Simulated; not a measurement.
in.yaml

```yaml
crystal:
  periodic: [false, false, false]
  atoms:
    - {symbol: Ge, position_ang: [0.000000, -0.020787, 0.000000]}
    - {symbol: H, position_ang: [0.000000, 0.749032, -1.334401]}
    - {symbol: H, position_ang: [0.000000, 0.749032, 1.334401]}
basis:
  gaussian: {orbitals: STO-3G}
magnetization: {spin_polarized: true, initial_magnetization: 2}
correlation: {method: ccsdt, electrons: outside_noble_gas}
```

```sh
$ dft run in.yaml --threads 1 --pin off --events-out ev --progress --plain --max-ram 2393MiB
```

Output:

```
227 factors; integrals over basis functions are off by at most 3.6e-8 eV
mean field evaluation 1: about -55859.3573 eV, gradient 4.8e0 eV
mean field evaluation 2: about -55859.3613 eV, gradient 4.8e0 eV
mean field evaluation 4: about -55859.8405 eV, gradient 9.0e-1 eV
mean field evaluation 8: about -55859.8678 eV, gradient 3.8e-3 eV
mean field evaluation 16: about -55859.8678 eV, gradient 8.0e-6 eV
mean field -55859.86775878 eV, -2052.8122769568 hartree, gradient 8.0e-6 eV, S^2 2.004779; 0 other end points of the search recorded, 0 dependent functions left out
14 core orbitals not correlated, not the lowest: weight in the atoms' cores, before any rotation towards them, 0.896 or more for the frozen orbitals, at most 0.161 for the correlated occupied ones
reference -55859.86775878 eV, -2052.8122769568 hartree; 4, 2 occupied and 2, 4 virtual orbitals, 227 factors
second order -0.59754829 eV of doubles, -0.00000000 eV of singles
cycle   1  -0.82183271 eV  change   -2.2e-1 eV  update   4.4e-2
cycle   2  -0.97454649 eV  change   -1.5e-1 eV  update   2.0e-2
cycle   3  -0.98125390 eV  change   -6.7e-3 eV  update   4.4e-3
cycle   4  -0.98313268 eV  change   -1.9e-3 eV  update   8.8e-4
cycle   5  -0.98248538 eV  change    6.5e-4 eV  update   3.3e-4
cycle   6  -0.98271746 eV  change   -2.3e-4 eV  update   1.0e-4
cycle   7  -0.98268864 eV  change    2.9e-5 eV  update   3.6e-5
cycle   8  -0.98268700 eV  change    1.6e-6 eV  update   1.2e-5
cycle   9  -0.98269445 eV  change   -7.5e-6 eV  update   2.3e-6
cycle  10  -0.98269250 eV  change    2.0e-6 eV  update   5.6e-7
cycle  11  -0.98269249 eV  change    9.2e-9 eV  update   2.1e-7
Total energy: -55860.85045127 eV, -2052.8483902397 hartree
```

Ran on 1 thread of Arm Neoverse V1, shared host: 0.57 s wall, 0.07 GiB peak host memory.
